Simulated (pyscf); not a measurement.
7 gas-phase steps of one pattern: addition across a multiple bond or ene-type step on the singlet surface, H–H broken and Ge–H + H–Se or Ge–H + H–Te or H–O + H–Si or H–S + H–Si formed. Single points on ωB97X-D3(BJ)/def2-SVP structures (PySCF, gas phase). Electronic energies in kJ/mol, from the separated reactants; ΔE‡ and ΔE at ωB97M-D3(BJ)/def2-TZVP. Rows were drawn at random from the steps of this pattern with a verified saddle, stable references and no exit in the data more than 5 kcal/mol lower.

```json
[
 {"row": "1", "step": "O=Si(Cl)–Cl (SMILES O=[Si](Cl)Cl) + H₂ (SMILES [H][H]) -> HO–SiH(Cl)–Cl (SMILES O[SiH](Cl)Cl)", "ΔE": "-222.3", "ΔE‡": "61.3"},
 {"row": "2", "step": "O=SiH₂ (SMILES O=[SiH2]) + H₂ (SMILES [H][H]) → HO–SiH₃ (SMILES O[SiH3])", "ΔE": "-205.6", "ΔE‡": "?"},
 {"row": "3", "step": "O=Si(OH)–OH (SMILES O=[Si](O)O) + H₂ (SMILES [H][H]) → HO–SiH(OH)–OH (SMILES O[SiH](O)O)", "ΔE": "-188.3", "ΔE‡": "63.0"},
 {"row": "4", "step": "H₂Si=S (SMILES [SiH2]=S) + H₂ (SMILES [H][H]) → H₃Si–SH (SMILES [SiH3]S)", "ΔE": "-136.6", "ΔE‡": "90.8"},
 {"row": "5", "step": "S=SiH–Cl (SMILES S=[SiH]Cl) + H₂ (SMILES [H][H]) → HS–SiH₂–Cl (SMILES S[SiH2]Cl)", "ΔE": "-128.4", "ΔE‡": "91.9"},
 {"row": "6", "step": "H₂Ge=Se (SMILES [GeH2]=[Se]) + H₂ (SMILES [H][H]) → H₃Ge–SeH (SMILES [GeH3][SeH])", "ΔE": "-119.7", "ΔE‡": "117.4"},
 {"row": "7", "step": "H₂Ge=Te (SMILES [GeH2]=[Te]) + H₂ (SMILES [H][H]) -> H₃Ge–TeH (SMILES [GeH3][TeH])", "ΔE": "-103.5", "ΔE‡": "118.3"}
]
```

### Question
From a straight line through the complete rows, estimate the missing barrier and say how far the line can be trusted.

### Answer
Over the 6 complete rows the means are -149.8 (ΔE) and 90.4 (ΔE‡); least squares gives b = 0.51 and a = 166.8 kJ/mol, with residuals of 8.2 kJ/mol (root mean square; largest 11.6, row 6). For row 2: 166.8 + 0.51 × (-205.6) = 61.9 kJ/mol. The computed barrier is 80.2 kJ/mol, 18.3 over the line. The scatter is small against the spread of the barriers (61.3 to 118.3 kJ/mol), so the line follows the trend, but row 2 lies further off it than any fitted row. With only 6 rows of mixed elements and substituents, the residuals understate how far a new step can miss. Each barrier is that of the saddle found. Elements up to Kr have no core potential and no relativistic terms here. Elements past Kr carry the def2 core potentials, without spin-orbit coupling.
